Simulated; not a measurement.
Geometry (Å), basis cc-pVTZ-DK:
```xyz
4

C      0.24244    -0.19849    -1.22253
C     -0.03826    -0.01277     0.02051
H     -0.23058    -0.63964    -2.07626
O     -0.12431     0.23840     1.16105
```

Output of a run of the program:

```
Functional definition: HF
integrals: 0.19 GiB planned
618 factors; integrals over basis functions are off by at most 1.1e-3 eV
mean field: 0.21 GiB planned
mean field evaluation 1: about -4113.2445 eV, gradient 1.9e1 eV
mean field evaluation 2: about -4113.2478 eV, gradient 1.9e1 eV
mean field evaluation 4: about -4114.8512 eV, gradient 3.1e0 eV
mean field evaluation 8: about -4114.9363 eV, gradient 2.8e-1 eV
mean field evaluation 16: about -4113.2438 eV, gradient 1.9e1 eV
mean field evaluation 32: about -4114.9439 eV, gradient 5.2e-3 eV
mean field evaluation 64: about -4114.8705 eV, gradient 3.6e-1 eV
mean field evaluation 96: about -4114.7743 eV, gradient 2.7e-3 eV
mean field evaluation 128: about -4114.7742 eV, gradient 4.7e-2 eV
mean field evaluation 160: about -4114.9439 eV, gradient 4.7e-4 eV
mean field -4114.94393083 eV, -151.2214002487 hartree, gradient 3.3e-6 eV, S^2 0.813911; 9 other end points of the search recorded, 0 dependent functions left out
determinant -4114.94393083 eV, -151.2214002487 hartree, with singles and doubles -4129.02534324 eV, -151.7388826101 hartree
determinant -4114.77427746 eV, -151.2151656025 hartree, with singles and doubles -4128.74913036 eV, -151.7287319740 hartree
determinant -4114.94393083 eV, -151.2214002487 hartree, with singles and doubles -4128.94578822 eV, -151.7359590171 hartree
determinant -4114.77427746 eV, -151.2151656025 hartree, with singles and doubles -4128.68315258 eV, -151.7263073353 hartree
3 core orbitals not correlated
reference -4114.94393083 eV, -151.2214002487 hartree; 8, 7 occupied and 93, 94 virtual orbitals, 618 factors
second order -13.66091269 eV of doubles, -0.00000000 eV of singles
coupled cluster: 0.54 GiB planned
cycle   1  -14.00185798 eV  change   -5.9e-7 eV  update   2.2e-6
perturbative correction -0.70905816 eV, -0.0260574067 hartree
Total energy: -4129.65484697 eV, -151.7620164456 hartree
Relativity: scalar
```

**Question.** Write an input that produces this run.

**Answer.** One answer among several that fit: 
Input:
```yaml
crystal:
  periodic: [false, false, false]
  atoms:
    - {symbol: C, position_ang: [0.24243516, -0.19849135, -1.22253028]}
    - {symbol: C, position_ang: [-0.03825523, -0.01277160, 0.02051421]}
    - {symbol: H, position_ang: [-0.23057535, -0.63963619, -2.07626433]}
    - {symbol: O, position_ang: [-0.12431303, 0.23840173, 1.16104509]}
basis:
  gaussian:
    orbitals: cc-pVTZ-DK
magnetization: {spin_polarized: true, initial_magnetization: 1}
correlation: {method: ccsd_t, electrons: outside_noble_gas}
```
